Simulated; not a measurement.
Born–Oppenheimer molecular dynamics of C2H8N2O (13 atoms, charge 0, multiplicity 1). It starts from a rough guess of a transition structure, not a stationary point.

Level of theory: UKS PBE-D4/6-31G.

```json
{
  "ensemble": "NVE (velocity Verlet)",
  "time step": "0.5 fs",
  "steps asked": "150",
  "starting velocities drawn for": "100 K",
  "seed": "781459"
}
```

First frame:

```xyz
13
Properties=species:S:1:pos:R:3
H 1.216 0.005 -0.067
C 0.346 -1.030 0.282
C -0.855 -0.281 0.122
N -1.882 -0.779 -0.599
O -0.952 0.924 0.527
H 0.243 1.378 0.428
N 1.519 1.312 0.031
H 0.381 -1.977 -0.239
H 0.700 -1.104 1.302
H -1.862 -1.721 -0.944
H -2.664 -0.188 -0.821
H 2.137 1.593 0.775
H 1.672 1.867 -0.797
```

(1) What does the run give?

(2) What happens to the structure?

(3) How do temperature and energy run in time?

Answers

(1) All steps were run.

```yaml
steps_done: 150
time_covered: 75 fs
mean_temperature_over_the_second_half: 630 K
spread_of_the_potential_energy_over_the_second_half: 12.6 meV per atom
mean_potential_energy_of_the_second_half_above_the_start: -58.2 meV per atom
```

The conserved energy stayed within 0.7 meV per atom of its start (net change -0.34 meV per atom), so the integration is sound. The system heated up, since it started high on the potential surface and ran downhill. A run of 0.075 ps of so small a system gives no equilibrium averages. The orbitals stay closed-shell, which can raise the energy where a bond breaks towards radicals; this wasn't checked here. Limits of this set-up: no polarisation functions.

(2) The step under study would form O5–H6, H1–N7 and break H1–C2, H6–N7. These pairs go: O5–H6 1.28 → 2.76 Å, H1–N7 1.35 → 3.16 Å, H1–C2 1.40 → 1.19 Å, H6–N7 1.34 → 1.05 Å. In the last frame they stand as before the step (other bonds may differ from the relaxed reactants and products). It ends as C2H5NO + H3N. Pairs count as bonded within 1.25 times the sum of covalent radii (0.12 Å more for H–H). Another seed would give other details.

(3) 
| time (fs) | T (K) | potential energy less start (eV) | conserved less start (meV/atom) |
| --- | --- | --- | --- |
| 0.0 | 100 | 0.000 | 0.00 |
| 3.5 | 246 | -0.208 | -0.01 |
| 7.0 | 377 | -0.396 | -0.09 |
| 10.5 | 664 | -0.807 | -0.41 |
| 14.0 | 507 | -0.579 | -0.11 |
| 17.5 | 475 | -0.534 | -0.04 |
| 21.0 | 808 | -1.012 | -0.49 |
| 24.5 | 599 | -0.711 | -0.07 |
| 28.0 | 477 | -0.533 | 0.22 |
| 31.5 | 788 | -0.983 | -0.36 |
| 35.0 | 678 | -0.823 | -0.06 |
| 38.5 | 517 | -0.591 | 0.18 |
| 42.0 | 673 | -0.815 | -0.08 |
| 45.5 | 798 | -0.998 | -0.40 |
| 49.0 | 674 | -0.821 | -0.30 |
| 52.5 | 558 | -0.649 | 0.13 |
| 56.0 | 817 | -1.027 | -0.59 |
| 59.5 | 698 | -0.858 | -0.58 |
| 63.0 | 381 | -0.397 | 0.17 |
| 66.5 | 692 | -0.848 | -0.46 |
| 70.0 | 706 | -0.868 | -0.55 |
| 73.5 | 471 | -0.526 | 0.11 |

The run took 8.8 min on 1 thread of Arm Neoverse V2 (shared host), peak memory 0.14 GiB.
